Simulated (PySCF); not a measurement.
Gas-phase reaction: 6 CH2Cl2 ⇌ t-C2H2Cl2 + 5 Cl2 + C4H10 (isobutane)

Computed with PySCF (xtb for GFN2) and rigid-rotor harmonic-oscillator thermochemistry at 1 bar. † marks an energy on the PBE0/def2-TZVP geometry and frequencies; other levels use their own. 6-31G* has spherical d functions here. All species are closed-shell singlets. B3LYP is the form with VWN-RPA correlation.

B3LYP/6-31G* gives ΔH°(298 K) = 499 kJ.

### Question
What do HF/def2-TZVP†, GFN2-xTB, PBE/def2-TZVP† give?

### Answer
HF/def2-TZVP†: 476 kJ; GFN2-xTB: 129 kJ; PBE/def2-TZVP†: 417 kJ. For scale, ΔH°(298 K) is 499 kJ at this level, 442 kJ at ωB97M-V/def2-TZVP†, and runs from 129 to 562 kJ over the 18 levels computed († marks an energy on the PBE0/def2-TZVP geometry).
